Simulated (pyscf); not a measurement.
# Addition: H₂C=CH–F + F–C•(F)–F → F–CH•–CH₂–C(F)(F)–F

Gas phase, doublet surface, charge 0. Bonds broken: none. Bonds formed: C1–C8. PySCF, gas phase, ωB97X-D3(BJ)/def2-SVP geometries.

Transition state (Å):

```xyz
10

C      0.6856    -0.9289     0.3329
C      1.7630    -0.2035     0.6774
F      2.1915    -0.1433     1.9385
H      0.4170    -1.0161    -0.7214
H      0.2220    -1.6036     1.0570
H      2.3440     0.4311     0.0002
F     -2.0174     0.0141     1.5308
C     -1.1724     0.5383     0.6571
F     -0.6886     1.6819     1.1104
F     -1.7714     0.7212    -0.5108
```

One imaginary mode, 254i cm⁻¹; descent along it reached the two sides named.

```tsv
bond	change	reactant side (Å)	saddle	product side
C1–C8	forms	3.4	2.390	1.556
```

Electronic energies relative to the separated reactants (kJ/mol):

```json
[
 {"level": "ωB97X-D3(BJ)/def2-TZVP", "barrier": "5.2", "reaction energy": "-154.1", "reverse barrier": "159.3"},
 {"level": "PBE/def2-TZVP", "barrier": "-2.1", "reaction energy": "-132.1", "reverse barrier": "130.0"},
 {"level": "r²SCAN/def2-TZVP", "barrier": "-2.8", "reaction energy": "-149.7", "reverse barrier": "146.9"},
 {"level": "B3LYP-D3(BJ)/def2-TZVP", "barrier": "0.9", "reaction energy": "-134.4", "reverse barrier": "135.3"},
 {"level": "PBE0-D3(BJ)/def2-TZVP", "barrier": "0.8", "reaction energy": "-155.4", "reverse barrier": "156.3"},
 {"level": "M06-2X/def2-TZVP", "barrier": "7.7", "reaction energy": "-150.2", "reverse barrier": "157.8"},
 {"level": "ωB97M-D3(BJ)/def2-TZVP", "barrier": "7.5", "reaction energy": "-147.5", "reverse barrier": "155.0"},
 {"level": "HF/def2-TZVP", "barrier": "31.3", "reaction energy": "-130.2", "reverse barrier": "161.5"}
]
```

With ωB97M-D3(BJ)/def2-TZVP energies and thermal terms (ideal gas, 1 atm, RRHO with modes under 100 cm⁻¹ raised to 100, one conformer, R ln 2 for rigid chiral ones), in kJ/mol:

```
T (K)   ΔH‡    ΔG‡      ΔH     ΔG
-----  ----  -----  ------  -----
298     8.7   53.2  -139.6  -90.1
600    11.3   97.4  -136.6  -41.1
900    14.0  139.8  -132.3   +5.8
1200   16.7  181.3  -127.6  +51.1
```

At PBE, r²SCAN this geometry lies under the reactants; that is no barrier but a single point on another level's saddle; such a level's own saddle, if it has one, was not searched for. This is the saddle that the search found; another between the same sides may lie lower.
